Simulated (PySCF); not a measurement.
Donors bound to Al(CH3)3. Gas-phase values, no solvent. One relaxed conformer stands for each flexible species; it need not be the lowest. Strings in code marks are SMILES.

All values below come from B3LYP-D3(BJ)/def2-TZVP // PBE0-D3(BJ)/def2-SVP (PySCF 2.14.0). B3LYP has the VWN-RPA correlation part, as in Gaussian. Delta-SCF ions had no search for a lower state. Excitations are Tamm–Dancoff values on a coarser integration grid. The basis has no diffuse functions, so Rydberg states are missing or too high.

```csv
species,S1 oscillator strength,T1 excitation (TDA) (eV),vertical ionisation energy (Delta-SCF) (eV)
adduct with NH3,0.012,5.19,8.67
adduct with H2O ([Al(CH3)3(H2O)]),0.011,5.04,8.83
free base O(CH3)2 (`COC`),0.066,6.89,9.96
adduct with CO ([Al(CH3)3(CO)]),0.000,–,9.23
free base NCH (`C#N`),0.000,–,13.67
free base CH3CN (`CC#N`),0.000,6.34,12.19
adduct with H2S ([Al(CH3)3(H2S)]),0.004,5.28,8.96
free base H2S,–,–,10.40
```
